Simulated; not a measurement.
A set of cells, compared by their volume per atom.

Cell A: Cd (hcp, P6₃/mmc), 2 atoms in the cell, k-point mesh 24×24×12 on the run's own vectors.
```xyz
2
Lattice="3.0292 0.0000 0.0000 -1.5146 2.6233 0.0000 0.0000 0.0000 5.7607" Properties=species:S:1:pos:R:3 pbc="T T T"
Cd     0.0000     1.7489     4.3205
Cd     1.5146     0.8744     1.4402
```

Cell B: Cd (diamond, Fd-3m), 2 atoms in the cell; this is a structure built by hand that this text hasn't matched to a measured one, k-point mesh 16×16×16 on the run's own vectors.
```
CELL_PARAMETERS angstrom
      0.00000     3.34776     3.34776
      3.34776     0.00000     3.34776
      3.34776     3.34776     0.00000
ATOMIC_POSITIONS crystal
  Cd 0.00000 0.00000 0.00000
  Cd 0.25000 0.25000 0.25000
```

Plane-wave PAW calculations with the program, its default PAW set. Each column's cells are at rest at that level. Cells are local rest points, mostly with their start's symmetry. The meshes named are those of the closing points.

Values (Å³):

```tsv
cell	PBE	r2SCAN (own geometry)
A	22.89	22.02
B	37.52	34.66
```

With PBE the value of B exceeds that of A by 14.63 Å³. With r2SCAN (own geometry) the value of B exceeds that of A by 12.64 Å³.
